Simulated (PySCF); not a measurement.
Input for PySCF: R-MP2/6-31G* on SiH4 (SMILES [SiH4]).

```python
from pyscf import gto, scf, dft, mp
from pyscf.data.elements import chemcore

mol = gto.M(
    atom='''
    Si    0.00474387   -0.08228078    0.19729922
    H     0.31397630   -0.62958426   -1.14309886
    H    -1.42185911    0.30733567    0.25608056
    H     0.85178177    1.10246107    0.45833281
    H     0.27391406   -1.11349795    1.22468440
    ''',
    basis='6-31g*',
    cart=True,
    charge=0, spin=0, verbose=3, max_memory=1800)
mf = scf.RHF(mol)
mf.conv_tol = 1e-8
mf.max_cycle = 100
mf.kernel()
if not mf.converged:
    mf = mf.newton().run(mf.mo_coeff, mf.mo_occ)
pt = mp.MP2(mf, frozen=chemcore(mol)).run()
```

It printed:

```
converged SCF energy = -291.225096697659
E(RMP2) = -291.307107478754  E_corr = -0.0820107810949538
E(SCS-RMP2) = -291.315527052556  E_corr = -0.0904303548973436
```

The run converged.

Cost: roughly 0.4 core-seconds.
